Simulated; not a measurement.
Input file:

```yaml
crystal:
  periodic: [false, false, false]
  atoms:
    - {symbol: W, position_ang: [0.011767, 0.000517, 0.148633]}
    - {symbol: C, position_ang: [-0.120215, 0.008891, -1.756454]}
    - {symbol: H, position_ang: [-1.190816, -0.023532, -1.505154]}
    - {symbol: H, position_ang: [0.290062, 0.841925, -2.285630]}
    - {symbol: H, position_ang: [0.187002, -1.018663, -2.388513]}
basis:
  gaussian: {orbitals: def2-SVP}
total_charge: 1
correlation: {active_space: {ras: {orbitals: [6, 0, 50], electrons: 32, max_holes: 2, max_particles: 2}, fixed_orbitals: true}}
scf: {lower_state_search: off}
```

```sh
$ dft run in.yaml --threads 1 --pin off --events-out ev --progress --plain --max-ram 2393MiB
```

Task: How does this run end?

Result: Stopped by an error. The input was made wrong on purpose (electron count of the space is wrong), so the run isn't a sound calculation of what was asked.
```
these checks for a lower state are left out or cut short: stability, starts, cluster_reference, orbital_swaps, neighbouring_geometries, increment
619 factors; integrals over basis functions are off by at most 1.1e-3 eV
mean field evaluation 1: about -2863.1631 eV, gradient 5.3e1 eV
mean field evaluation 2: about -2863.1703 eV, gradient 5.3e1 eV
mean field evaluation 4: about -2870.4133 eV, gradient 4.4e0 eV
mean field evaluation 8: about -2870.8726 eV, gradient 1.0e0 eV
mean field evaluation 16: about -2871.3226 eV, gradient 1.2e-1 eV
mean field -2871.32392159 eV, -105.5192078653 hartree, gradient 3.2e-6 eV, S^2 0.000000; 0 other end points of the search recorded, 0 dependent functions left out
reference -2871.32392159 eV, -105.5192078653 hartree; 11, 11 occupied and 50, 50 virtual orbitals, 619 factors
Error: 32 electrons in 56 orbitals form no window around the highest filled level of the reference
```

Timing: the run behind this (5 atoms in its input) lasted 0.45 s of wall time on one thread of Arm Neoverse V1. The host was shared, and the program was a development build.
